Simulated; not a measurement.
Geometry (Å), basis def2-QZVPP:
```xyz
4

C     -0.01057     0.49778     0.42771
F      0.01211    -0.48553    -0.48252
H     -0.98026     0.69384     0.86185
H      0.93471     0.68923     0.91455
```

Output of a run of the program:

```
Functional definition: PBE0
integrals: 0.04 GiB planned
486 factors; their error is unknown
mean field: 0.63 GiB planned
mean field evaluation 1: about -3780.8667 eV, gradient 1.8e1 eV
mean field evaluation 2: about -3781.3408 eV, gradient 1.5e1 eV
mean field evaluation 4: about -3782.2556 eV, gradient 3.5e-1 eV
mean field evaluation 8: about -3782.2584 eV, gradient 2.2e-2 eV
mean field evaluation 16: about -3782.2593 eV, gradient 3.9e-5 eV
mean field -3782.25927454 eV, -138.9954646321 hartree, gradient 3.9e-5 eV, S^2 0.754445; 0 other end points of the search recorded, 0 dependent functions left out
reference -3782.25930027 eV, -138.9954655776 hartree; 9, 8 occupied and 165, 166 virtual orbitals, 486 factors
Total energy: -3782.25930027 eV, -138.9954655776 hartree
```

**Question.** Write an input that produces this run.

**Answer.** Several could match; the one computed here: 
```yaml
crystal:
  periodic: [false, false, false]
  atoms:
    - {symbol: C, position_ang: [-0.01056978, 0.49778310, 0.42770843]}
    - {symbol: F, position_ang: [0.01210757, -0.48553006, -0.48251610]}
    - {symbol: H, position_ang: [-0.98026178, 0.69384468, 0.86184822]}
    - {symbol: H, position_ang: [0.93471233, 0.68922727, 0.91454611]}
basis:
  gaussian:
    orbitals: def2-QZVPP.json
hamiltonian:
  xc: {name: PBE0}
magnetization: {spin_polarized: true, initial_magnetization: 1}
``` A basis named .json is the Basis Set Exchange file of that set.

Keys are those of the program.
